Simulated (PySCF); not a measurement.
Compound: methyl propanoate, C₄H₈O₂.
SMILES: `CCC(=O)OC`

Torsions of this conformer, `[CH3:1][CH2:2][C:3](=[O:4])[O:5][CH3:6]`: C1–C2–C3–O4 0°, C2–C3–O5–C6 180°.

The closed-shell ground state was solved at several levels (PySCF, density fitting, gas phase, non-relativistic). Geometry: PBE0-D3(BJ)/def2-TZVP, one conformer, isolated molecule.

```tsv
level	basis functions	HOMO (eV)	LUMO (eV)	gap (eV)	dipole (D)
PBE0/aug-cc-pVTZ	460	-7.98	-0.11	7.87	1.76
B97-2/pcSseg-2	328	-7.68	0.30	7.98	1.78
PBE0/pcSseg-2	328	-7.98	0.37	8.35	1.78
KT3/pcSseg-2	328	-6.47	-0.71	5.76	1.71
wB97X-D/aug-cc-pVTZ	460	-9.90	0.82	10.72	1.78
CAM-B3LYP/aug-cc-pVTZ	460	-9.49	0.22	9.71	1.78
```

Task: What might wB97X-D/pcSseg-2 (328 basis functions) give for the same quantities?

Result: HOMO -9.91 eV, LUMO 2.24 eV, gap 12.15 eV, dipole 1.80 D.

Task: Over all these levels, which gives the widest orbital gap and which the narrowest?

Result: wB97X-D/pcSseg-2 (range-separated hybrid) has the widest, 12.15 eV, and KT3/pcSseg-2 (GGA) the narrowest, 5.76 eV. The two share the basis. From the narrowest to the widest the HOMO moves by -3.44 eV and the LUMO by +2.95 eV.

Task: In the pcSseg-2 basis, how does the gap go with the fixed share of exact exchange?

Result: KT3 (0 %) 5.76 eV; B97-2 (21 %) 7.98 eV; PBE0 (25 %) 8.35 eV. Each rise in the share widens the gap here.

Task: How far do the dipole and the HOMO energy spread over the levels?

Result: The dipole runs from 1.71 to 1.80 D (mean 1.77 D) and the HOMO from -9.91 to -6.47 eV.

Wall-clock times with 14 atoms in the input: B97-2/pcSseg-2 NMR shielding, 33 s; PBE0/pcSseg-2 NMR shielding, 38 s; wB97X-D/pcSseg-2 NMR shielding, 44 s; KT3/pcSseg-2 NMR shielding, 57 s; TDDFT PBE0/aug-cc-pVTZ, 75 s; TDDFT CAM-B3LYP/aug-cc-pVTZ, 98 s; TDDFT wB97X-D/aug-cc-pVTZ, 4.6 min. They ran on 2 threads of AMD EPYC 7R43. Each time covers all that its run computed. The hosts were shared, so the times are rough.
